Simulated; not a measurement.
The input, for the program:

```yaml
crystal:
  periodic: [false, false, false]
  atoms:
    - {symbol: S, position_ang: [0.000000, 0.000000, 0.000000]}
    - {symbol: Na, position_ang: [0.000000, 0.000000, 3.170000]}
basis:
  gaussian: {orbitals: 6-31G}
total_charge: 1
magnetization: {spin_polarized: false, initial_magnetization: 2}
hamiltonian: {pseudopotentials: {relativity: scalar}}
correlation: {active_space: {window: {electrons: 4, orbitals: 9}}}
```

```sh
$ dft run in.yaml --threads 1 --pin off --events-out ev --progress --plain --max-ram 2393MiB
```

The program prints:

```
272 factors; integrals over basis functions are off by at most 1.6e-4 eV
mean field evaluation 1: about -15246.1878 eV, gradient 9.4e0 eV
mean field evaluation 2: about -15246.2109 eV, gradient 9.2e0 eV
mean field evaluation 4: about -15246.5737 eV, gradient 5.0e-1 eV
mean field evaluation 8: about -15246.5783 eV, gradient 1.1e-1 eV
mean field evaluation 16: about -15246.1687 eV, gradient 5.9e-2 eV
mean field evaluation 32: about -15246.3659 eV, gradient 1.3e0 eV
mean field evaluation 64: about -15246.1685 eV, gradient 2.1e-1 eV
mean field -15246.57843219 eV, -560.3014228810 hartree, gradient 6.3e-6 eV, S^2 2.000000; 9 other end points of the search recorded, 0 dependent functions left out
reference -15246.57843219 eV, -560.3014228810 hartree; 14, 12 occupied and 12, 14 virtual orbitals, 272 factors
state -15246.94430689 eV, -560.3148685283 hartree
Total energy: -15246.94430689 eV, -560.3148685283 hartree
Relativity: scalar
```

Natural occupations: 1.9831 0.9973 0.9973 0.0153 0.0029 0.0029 0.0009 0.0002 0.0000.

Ran on 1 thread of Arm Neoverse V1, shared host: 9 s wall, 0.07 GiB peak host memory.
